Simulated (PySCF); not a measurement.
Molecule: SMILES C1OCOCO1, C$_{3}$H$_{6}$O$_{3}$.

Bonds (- single, = double, # triple, : aromatic): C1-O2, O2-C3, C3-O4, O4-C5, C5-O6, O6-C1. C1 carries H7, H8; C3 carries H9, H10; C5 carries H11, H12.

Frames of a GFN2-xTB Langevin trajectory at 300 K; GIAO PBE0/pcSseg-1 shieldings in PySCF, gas phase, non-relativistic; equivalent atoms averaged within each frame.

Referencing at the same level of theory: 13C (σ = 186.93 ppm) and 1H (σ = 31.72 ppm) vs TMS; 17O (σ = 336.08 ppm) vs H2O. The references are static minima.

Q: How do the shifts (ppm) fluctuate along the trajectory?

A: 
| time (fs) | C1/C3/C5 | O2/O4/O6 | H7/H8/H9/H10/H11/H12 |
| --- | --- | --- | --- |
| optimised geometry | 96.2 | 102.3 | 5.23 |
| 250 | 93.1 | 95.4 | 5.30 |
| 425 | 95.1 | 100.6 | 5.14 |
| 625 | 96.2 | 106.5 | 5.29 |
| 800 | 100.8 | 116.2 | 5.35 |
| 1000 | 96.7 | 104.8 | 5.31 |
| mean of frames | 96.4 | 104.7 | 5.28 |
| standard deviation | 2.8 | 7.7 | 0.08 |

5 frames give an uncertainty of the mean of about the standard deviation over 2.2 at best, since frames this close in time may not be independent; classical motion lacks zero-point vibration, and the reference would need the same averaging.

Timing: 6 timed runs behind this (PBE0/pcSseg-1 NMR shielding; inputs of 12 atoms) needed 7.8 to 12 s of wall time each (median 8.1 s), on one thread of Intel Xeon 6975P-C (where recorded). Some hosts were shared with other jobs, which can slow a run.
